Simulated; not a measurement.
# HLi (charge -1): rigid scan of one bond length from a Python script

How does the energy of HLi (charge -1) change as one bond is stretched? A script is to give a rigid scan of one bond length; the system is HLi (charge -1).

Program: an electronic-structure code, driven from Python. Level of theory: r2SCAN/def2-SVP. These are calculated values, not measurements.

## 1. The structure

Bond lengths: Li1–H2 1.705 Å.

No structure file is read: the coordinates are typed or built in the script.

## 2. The script

File scan_hli.py:

```python
# -*- coding: utf-8 -*-
'''Potential curve of HLi(-) along one bond.'''

import warnings

import dft as az
from ase.data import atomic_masses, atomic_numbers
import numpy as np

GEOMETRY = '''
Li    0.00000    0.00000    0.00000
H     0.00000    0.00000    1.70500
'''

warnings.simplefilter('ignore', az.DeckWarning)

hli = az.Crystal.molecule()
for line in GEOMETRY.strip().splitlines():
    symbol, *xyz = line.split()
    hli = hli.atom(symbol, [float(v) for v in xyz])

symbols = [site.symbol for site in hli.cartesian_sites]
start = np.array([site.position_ang for site in hli.cartesian_sites])
axis = (start[1] - start[0]) / np.linalg.norm(start[1] - start[0])
moving = [1]
lengths, energies = [1.5, 1.569, 1.637, 1.705, 1.773, 1.841, 1.91, 2.012], []
for length in lengths:
    xyz = start.copy()
    xyz[moving] += (length - np.linalg.norm(start[1] - start[0])) * axis
    point = az.Crystal.molecule()
    for symbol, place in zip(symbols, xyz):
        point = point.atom(symbol, place.tolist())
    base = point.calculation()
    base = base.basis(gaussian='def2-SVP').functional('r2scan')
    base = base.charge(-1).spin('collinear', total=1)
    rep = base.run(threads=1).report
    energies.append(rep['free_energy_ev'])
    print(f'r = {length:6.3f} A  E = {energies[-1]:.5f} eV  <S^2> = {abs(rep["mean_field"]["state"]["spin_squared"]):.3f}')

# quartic fit about the minimum
fit = np.polynomial.Polynomial.fit(lengths, np.array(energies) - min(energies), 4).convert()
roots = [r.real for r in fit.deriv().roots() if abs(r.imag) < 1e-9 and fit.deriv(2)(r.real) > 0]
r_e = min(roots, key=lambda r: abs(r - lengths[int(np.argmin(energies))]))
print(f'minimum of the fit at {r_e:.4f} A, force constant {fit.deriv(2)(r_e):.2f} eV/A^2')
m1, m2 = (atomic_masses[atomic_numbers[s]] for s in symbols)
mu = m1 * m2 / (m1 + m2)
print(f'harmonic wavenumber {521.4709 * np.sqrt(fit.deriv(2)(r_e) / mu):.0f} 1/cm, rotational constant {16.857629 / (mu * r_e ** 2):.4f} 1/cm')
```

## 3. The calls as engine input

The package turns the script's settings into the engine's input (first run):

```yaml
crystal:
  periodic: [false, false, false]
  atoms:
    - { symbol: Li, position_ang: [0.0, 0.0, 0.0] }
    - { symbol: H, position_ang: [0.0, 0.0, 1.5] }
basis:
  gaussian:
    orbitals: def2-SVP
hamiltonian:
  xc: r2scan
magnetization:
  spin_polarized: true
  initial_magnetization: 1.0
total_charge: -1.0
```

## 4. Launch

Started as:

```bash
$ python scan_hli.py
```

The program printed:

```text
r =  1.500 A  E = -219.11717 eV  <S^2> = 0.754
r =  1.569 A  E = -219.18107 eV  <S^2> = 0.754
r =  1.637 A  E = -219.21265 eV  <S^2> = 0.754
r =  1.705 A  E = -219.22022 eV  <S^2> = 0.754
r =  1.773 A  E = -219.20945 eV  <S^2> = 0.755
r =  1.841 A  E = -219.18484 eV  <S^2> = 0.755
r =  1.910 A  E = -219.14943 eV  <S^2> = 0.756
r =  2.012 A  E = -219.08386 eV  <S^2> = 0.757
minimum of the fit at 1.6958 A, force constant 4.12 eV/A^2
harmonic wavenumber 1129 1/cm, rotational constant 6.6598 1/cm
```

Run time: 6.9 s. Hardware: 1 thread of Arm Neoverse V1, shared host; peak memory 0.17 GiB.

## 5. What changed from run to run

The engine's inputs for some of the other runs:

Run 2, against run 1:

```diff
@@ -5 +5 @@
-    - { symbol: H, position_ang: [0.0, 0.0, 1.5] }
+    - { symbol: H, position_ang: [0.0, 0.0, 1.569] }
```

Run 3, against run 1:

```diff
@@ -5 +5 @@
-    - { symbol: H, position_ang: [0.0, 0.0, 1.5] }
+    - { symbol: H, position_ang: [0.0, 0.0, 1.637] }
```

Run 7, against run 1:

```diff
@@ -5 +5 @@
-    - { symbol: H, position_ang: [0.0, 0.0, 1.5] }
+    - { symbol: H, position_ang: [0.0, 0.0, 1.91] }
```

## 6. The runs side by side

One row for each of the 8 runs:

```tsv
run	distance (Å)	energy from run 4 (eV)	<S²>	SCF cycles	CPU time (s)
1	1.50	0.1031	0.75	14	0.75
2	1.57	0.0392	0.75	14	0.73
3	1.64	0.0076	0.75	15	0.8
4	1.71	0.0000	0.75	15	0.79
5	1.77	0.0108	0.75	14	0.75
6	1.84	0.0354	0.76	14	0.76
7	1.91	0.0708	0.76	15	0.82
8	2.01	0.1364	0.76	17	0.84
```

## 7. Results

```
                        quantity     value
bond length at the fit's minimum  1.6958 Å
                   runs compared         8
                 range of energy  0.136 eV
      lowest point, distance (Å)      1.71
```

What this shows: The lowest point is at 1.705 Å. At the shortest distance (1.50 Å) the energy is 0.10 eV higher, at the longest (2.01 Å) 0.14 eV. What to keep in mind:
- The basis set is modest, and single-reference methods fail as a bond breaks.
- The species is open-shell (spin multiplicity 2).
- For an odd-electron ion, approximate functionals spread the charge over both fragments and lower the stretched end too much.
- Anions want diffuse functions, which this basis lacks.
